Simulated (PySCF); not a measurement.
Molecule: SMILES C(C)CNC, C$_{4}$H$_{11}$N.

Cartesian coordinates in Å; atom numbers follow the order of the lines, from 1:
```xyz
16

C     2.2486   -0.9326    0.0159
C     1.2492    0.1659   -0.3048
C    -0.1759   -0.1832    0.0905
N    -1.1035    0.8550   -0.2836
C    -2.4734    0.5792    0.0607
H     3.2724   -0.6402   -0.2614
H     2.0106   -1.8610   -0.5279
H     2.2523   -1.1733    1.0913
H     1.5456    1.0978    0.2110
H     1.2598    0.3992   -1.3823
H    -0.2054   -0.4250    1.1803
H    -0.4767   -1.1149   -0.4243
H    -0.8092    1.7415    0.1198
H    -2.8302   -0.3018   -0.4989
H    -2.6491    0.3677    1.1397
H    -3.1157    1.4258   -0.2259
```

Geometry PBE0-D3(BJ)/def2-SVP throughout; GIAO in PySCF, gas phase, one conformer, non-relativistic; equivalent atoms averaged; basis pcSseg-1.

Task: How do the absolute shieldings σ depend on the functional? (a selection of nuclei; ppm; last column core-seconds on shared hosts with different chips, so compare them loosely; the GGAs took longer than the global hybrids here, which isn't the general rule, and the cause wasn't traced)

Result: 
```csv
functional,kind,C5,C2,C1,N4,H14/H15/H16,H11/H12,H9/H10,H6/H7/H8,H13,core-s
HF,Hartree–Fock,155.4,165.7,177.2,234.6,29.38,29.74,30.46,30.70,32.36,7.8
LDA,LDA,141.1,152.3,168.8,214.2,28.23,28.40,29.37,29.85,31.56,20
PBE,GGA,140.2,150.7,166.2,209.1,28.64,28.82,29.78,30.20,31.91,26
BLYP,GGA,134.5,144.3,160.7,201.6,28.77,28.96,29.92,30.33,32.06,25
BP86,GGA,139.7,150.6,165.8,210.4,28.71,28.88,29.86,30.27,31.95,25
OPBE,GGA,146.9,157.4,171.0,215.2,28.75,28.92,29.85,30.26,31.86,26
KT2,GGA,143.8,154.3,169.6,211.3,28.62,28.82,29.78,30.18,31.90,27
KT3,GGA,143.2,152.9,167.7,207.9,28.81,28.99,29.93,30.32,31.96,26
B97-D,GGA,139.4,149.5,164.4,207.7,28.85,29.03,29.99,30.39,32.03,26
B3LYP,global hybrid,139.7,149.9,165.0,210.8,28.88,29.10,30.01,30.38,32.07,18
PBE0,global hybrid,145.9,156.9,170.8,219.3,28.82,29.04,29.93,30.30,31.97,19
mPW1PW91,global hybrid,145.0,156.0,169.8,218.4,28.88,29.10,29.99,30.35,32.01,18
WP04,global hybrid,132.8,143.2,156.8,202.8,29.25,29.39,30.29,30.63,31.95,8.3
B97-2,global hybrid,145.1,155.8,169.5,217.1,28.93,29.14,30.03,30.39,32.03,8.4
BHandHLYP,global hybrid,146.1,156.5,170.1,221.0,29.04,29.31,30.13,30.46,32.13,8.3
CAM-B3LYP,range-separated hybrid,143.9,154.4,169.0,218.6,28.86,29.11,29.97,30.34,32.04,11
wB97X-D,range-separated hybrid,146.0,157.4,170.8,222.2,28.95,29.18,30.07,30.42,32.09,10
LC-wPBE,range-separated hybrid,151.5,163.3,175.6,231.0,28.97,29.21,30.05,30.39,32.03,14
```

Task: Which nucleus among those listed moves most, in ppm?

Result: N4 (amine nitrogen): from 201.6 ppm with BLYP to 234.6 ppm with HF. The smallest spread is 0.80 ppm, at H13. Proton shifts span only some 12 ppm, so a few tenths of a ppm matter as much there as several ppm in carbon.
